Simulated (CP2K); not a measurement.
# PBE/TZV2P-MOLOPT-PBE-GTH (core potential) run of C2H5NS (SMILES [H]/N=C(/C)S)

Aim: the energy change on altering one bond length of C2H5NS at PBE/TZV2P-MOLOPT-PBE-GTH (core potential), from 2 runs. 

Program for the calculation: CP2K 2026.2.

1 further run of the same task is left out (it didn't finish).

### Step 1. The molecule

C2H5NS: 9 atoms, total charge 0, spin state singlet. SMILES: `[H]/N=C(/C)S`. Geometry: relaxed at PBE0-D4/def2-TZVP. This is one conformer, not always the lowest.

Bond lengths: C1–C2 1.494 Å, C2–N3 1.262 Å, C2–S4 1.781 Å, C1–H5 1.093 Å, C1–H6 1.093 Å, C1–H7 1.089 Å, N3–H8 1.019 Å, S4–H9 1.342 Å. Some angles: C1–C2–N3 121.1°, C1–C2–S4 116.7°, N3–C2–S4 122.2°, C2–C1–H5 110.6°, C2–C1–H6 110.6°, C2–C1–H7 108.9°, C2–N3–H8 112.9°, C2–S4–H9 97.8°, H5–C1–H6 107.8°, H5–C1–H7 109.5°.

### Step 2. The energy at PBE/TZV2P-MOLOPT-PBE-GTH (core potential)

Input file molecule.xyz:

```xyz
9

C      0.539700     0.823300    -0.338400
C     -0.043800    -0.522700    -0.054500
N      0.371500    -1.552400    -0.654500
S     -1.341500    -0.591100     1.162800
H      0.969200     1.255300     0.568800
H     -0.231300     1.507700    -0.700900
H      1.316700     0.718700    -1.094000
H     -0.111800    -2.401800    -0.366400
H     -1.380200     0.716700     1.459800
```

Input file run.inp:

```
&GLOBAL
   PROJECT run
   RUN_TYPE ENERGY
   PRINT_LEVEL MEDIUM
&END GLOBAL

&FORCE_EVAL
   METHOD QUICKSTEP
   &DFT
      BASIS_SET_FILE_NAME BASIS_MOLOPT_UZH
      POTENTIAL_FILE_NAME POTENTIAL_UZH
      &QS
         METHOD GPW
         EPS_DEFAULT 1.0E-10
      &END QS
      &MGRID
         CUTOFF 400
         REL_CUTOFF 50
         NGRIDS 4
      &END MGRID
      &POISSON
         PERIODIC NONE
         POISSON_SOLVER MULTIPOLE
      &END POISSON
      &SCF
         SCF_GUESS ATOMIC
         EPS_SCF 1.0E-06
         MAX_SCF 100
         ADDED_MOS 3
         &DIAGONALIZATION
            ALGORITHM STANDARD
         &END DIAGONALIZATION
         &MIXING
            METHOD DIRECT_P_MIXING
            ALPHA 0.4
         &END MIXING
      &END SCF
      &XC
         &XC_FUNCTIONAL PBE
         &END XC_FUNCTIONAL
      &END XC
      &PRINT
         &MOMENTS
            PERIODIC F
            REFERENCE COM
            MAX_MOMENT 1
         &END MOMENTS
         &MO ON
            ENERGIES T
            OCCUPATION_NUMBERS T
            NDIGITS 6
            &EACH
               QS_SCF 0
            &END EACH
            ADD_LAST NUMERIC
         &END MO
         &HIRSHFELD OFF
         &END HIRSHFELD
      &END PRINT
   &END DFT
   &SUBSYS
      &CELL
         ABC 9.7 10.9 9.6
         PERIODIC NONE
      &END CELL
      &TOPOLOGY
         COORD_FILE_NAME molecule.xyz
         COORD_FILE_FORMAT XYZ
         &CENTER_COORDINATES
         &END CENTER_COORDINATES
      &END TOPOLOGY
      &KIND C
         BASIS_SET TZV2P-MOLOPT-PBE-GTH-q4
         POTENTIAL GTH-PBE-q4
      &END KIND
      &KIND N
         BASIS_SET TZV2P-MOLOPT-PBE-GTH-q5
         POTENTIAL GTH-PBE-q5
      &END KIND
      &KIND S
         BASIS_SET TZV2P-MOLOPT-PBE-GTH-q6
         POTENTIAL GTH-PBE-q6
      &END KIND
      &KIND H
         BASIS_SET TZV2P-MOLOPT-PBE-GTH-q1
         POTENTIAL GTH-PBE-q1
      &END KIND
   &END SUBSYS
&END FORCE_EVAL
```

Launch:

```console
$ OMP_NUM_THREADS=1 cp2k.psmp -i run.inp -o run.out
```

Output:

```text
CP2K| version string:                                       CP2K version 2026.2
[...]
 GLOBAL| Method name                                                        CP2K
[...]
 GLOBAL| Run type                                                         ENERGY
[...]
 DFT| Spin restricted Kohn-Sham (RKS) calculation                            RKS
 DFT| Multiplicity                                                             1
[...]
 DFT| Charge                                                                   0
[...]
 FUNCTIONAL| PBE:
 QS| Method:                                                                 GPW
[...]
 QS| Density cutoff [a.u.]:                                                200.0
[...]
 QS| Relative density cutoff [a.u.]:                                        25.0
[...]
                             - Atoms:                                          9
[...]
                             - Spherical basis functions:                    186
[...]
 Number of electrons:                                                         24
[...]
     1 P_Mix/Diag. 0.40E+00    1.2     0.86614544       -34.1378439886 -3.41E+01
[...]
    15 DIIS/Diag.  0.56E-06    1.2     0.00000049       -34.4895810648 -2.57E-12
  *** SCF run converged in    15 steps ***
[...]
  Overlap energy of the core charge distribution:               0.00000171707433
  Self energy of the core charge distribution:                -82.71539552324279
  Core Hamiltonian energy:                                     23.53457592204513
  Hartree energy:                                              34.72241617324171
  Exchange-correlation energy:                                -10.03117935395616
  Total energy:                                               -34.48958106483776
[...]
                     Mulliken Population Analysis
 #  Atom  Element  Kind  Atomic population                           Net charge
       1     C        1          3.878812                              0.121188
       2     C        1          3.434833                              0.565167
       3     N        2          5.480660                             -0.480660
       4     S        3          6.181804                             -0.181804
       5     H        4          1.034470                             -0.034470
       6     H        4          1.034601                             -0.034601
       7     H        4          1.016683                             -0.016683
       8     H        4          0.996112                              0.003888
       9     H        4          0.942024                              0.057976
 # Total charge                             24.000000                  0.000000
[...]
  Dipole moment [Debye]
    X= -0.5356717E+00 Y=  0.1666195E+01 Z=  0.8481386E+00  Total=      1.9448624
 ENERGY| Total FORCE_EVAL ( QS ) energy [hartree]            -34.489581064837765
[...]
```

It took 20 s on 1 thread of Arm Neoverse V1, shared host; peak memory 0.8 GiB.

### Step 3. The distorted shape

Input file gas.inp:

```
&GLOBAL
    PROJECT_NAME gas
    RUN_TYPE ENERGY
    PRINT_LEVEL MEDIUM
&END GLOBAL
&FORCE_EVAL
    METHOD QS
    &DFT
        BASIS_SET_FILE_NAME BASIS_MOLOPT_UZH
        POTENTIAL_FILE_NAME POTENTIAL_UZH
        CHARGE 0
        MULTIPLICITY 1
        &QS
            METHOD GPW
            EPS_DEFAULT 1.0E-10
        &END QS
        &MGRID
            CUTOFF 400
            REL_CUTOFF 50
            NGRIDS 4
        &END MGRID
        &POISSON
            PERIODIC NONE
            POISSON_SOLVER MULTIPOLE
        &END POISSON
        &SCF
            SCF_GUESS ATOMIC
            EPS_SCF 1.0E-06
            MAX_SCF 150
            ADDED_MOS 5
            &DIAGONALIZATION
                ALGORITHM STANDARD
            &END DIAGONALIZATION
            &MIXING
                METHOD BROYDEN_MIXING
                ALPHA 0.3
                NBUFFER 4
            &END MIXING
        &END SCF
        &XC
            &XC_FUNCTIONAL PBE
            &END XC_FUNCTIONAL
        &END XC
        &PRINT
            &MOMENTS
                PERIODIC F
                REFERENCE COM
                MAX_MOMENT 1
            &END MOMENTS
            &MO ON
                ENERGIES T
                OCCUPATION_NUMBERS T
                NDIGITS 6
                &EACH
                    QS_SCF 0
                &END EACH
                ADD_LAST NUMERIC
            &END MO
            &HIRSHFELD OFF
            &END HIRSHFELD
        &END PRINT
    &END DFT
    &SUBSYS
        &CELL
            ABC [angstrom] 10.3 10.9 10.2
            PERIODIC NONE
        &END CELL
        &COORD
            UNIT bohr
            C      2.2460415     1.6204402    -1.7896727
            C      1.1433864    -0.9231312    -1.2531794
            N      1.9281896    -2.8689822    -2.3870151
            S     -2.5350676    -1.1170171     2.1973735
            H      3.0576789     2.4368018    -0.0753131
            H      0.7890627     2.9137687    -2.4746984
            H      3.7143587     1.4227748    -3.2175497
            H      1.0148850    -4.4741156    -1.8425850
            H     -2.6082000     1.3543667     2.7586222
        &END COORD
        &TOPOLOGY
            &CENTER_COORDINATES
            &END CENTER_COORDINATES
        &END TOPOLOGY
        &KIND C
            BASIS_SET TZV2P-MOLOPT-PBE-GTH-q4
            POTENTIAL GTH-PBE-q4
        &END KIND
        &KIND N
            BASIS_SET TZV2P-MOLOPT-PBE-GTH-q5
            POTENTIAL GTH-PBE-q5
        &END KIND
        &KIND S
            BASIS_SET TZV2P-MOLOPT-PBE-GTH-q6
            POTENTIAL GTH-PBE-q6
        &END KIND
        &KIND H
            BASIS_SET TZV2P-MOLOPT-PBE-GTH-q1
            POTENTIAL GTH-PBE-q1
        &END KIND
    &END SUBSYS
&END FORCE_EVAL
```

Launch:

```console
$ OMP_NUM_THREADS=1 cp2k.psmp -i gas.inp -o gas.out
```

Output:

```text
CP2K| version string:                                       CP2K version 2026.2
[...]
 GLOBAL| Method name                                                        CP2K
[...]
 GLOBAL| Run type                                                         ENERGY
[...]
 DFT| Spin restricted Kohn-Sham (RKS) calculation                            RKS
 DFT| Multiplicity                                                             1
[...]
 DFT| Charge                                                                   0
[...]
 FUNCTIONAL| PBE:
 QS| Method:                                                                 GPW
[...]
 QS| Density cutoff [a.u.]:                                                200.0
[...]
 QS| Relative density cutoff [a.u.]:                                        25.0
[...]
                             - Atoms:                                          9
[...]
                             - Spherical basis functions:                    186
[...]
 Number of electrons:                                                         24
[...]
     1 NoMix/Diag. 0.30E+00    1.4     0.89113817       -33.9239488811 -3.39E+01
[...]
    25 Broy./Diag. 0.30E+00    1.7     0.00000092       -34.4226188934 -6.25E-07
  *** SCF run converged in    25 steps ***
[...]
  Overlap energy of the core charge distribution:               0.00000171388051
  Self energy of the core charge distribution:                -82.71539552324279
  Core Hamiltonian energy:                                     23.10622405191428
  Hartree energy:                                              35.04572458916816
  Exchange-correlation energy:                                 -9.85917372511681
  Total energy:                                               -34.42261889339664
[...]
                     Mulliken Population Analysis
 #  Atom  Element  Kind  Atomic population                           Net charge
       1     C        1          3.884291                              0.115709
       2     C        1          3.538651                              0.461349
       3     N        2          5.424862                             -0.424862
       4     S        3          6.255943                             -0.255943
       5     H        4          0.998789                              0.001211
       6     H        4          0.999046                              0.000954
       7     H        4          1.019136                             -0.019136
       8     H        4          0.954761                              0.045239
       9     H        4          0.924522                              0.075478
 # Total charge                             24.000000                  0.000000
[...]
  Dipole moment [Debye]
    X=  0.1762234E+01 Y=  0.1253811E+01 Z= -0.1417391E+01  Total=      2.5858285
 ENERGY| Total FORCE_EVAL ( QS ) energy [hartree]            -34.422618893396638
[...]
```

Wall time 44 s (1 thread of Arm Neoverse V1, shared host); peak memory 1.3 GiB.

### Step 4. Outcome

At PBE/TZV2P-MOLOPT-PBE-GTH (core potential):

| quantity | value |
| --- | --- |
| first shape: total energy | -34.48958 Eh |
| first shape: dipole moment | 1.94 D |
| first shape: HOMO energy | -6.13 eV |
| first shape: LUMO energy | -1.16 eV |
| first shape: HOMO–LUMO gap | 4.97 eV |
| distorted shape: total energy | -34.42262 Eh |
| distorted shape: dipole moment | 2.59 D |
| distorted shape: HOMO energy | -5.32 eV |
| distorted shape: LUMO energy | -3.63 eV |
| distorted shape: HOMO–LUMO gap | 1.68 eV |
| energy change with the C2–S4 bond stretched from 1.781 to 2.671 Å | 1.822 eV |

One bond (distorted shape) is far stretched, which a spin-restricted single reference describes badly; a broken-symmetry solution may lie lower. With the C2–S4 bond stretched from 1.781 to 2.671 Å the energy rises by 1.82 eV (42 kcal/mol). The first shape isn't relaxed at this level, so the change isn't measured from a minimum. A restricted reference can't describe the breaking bond well at this length.
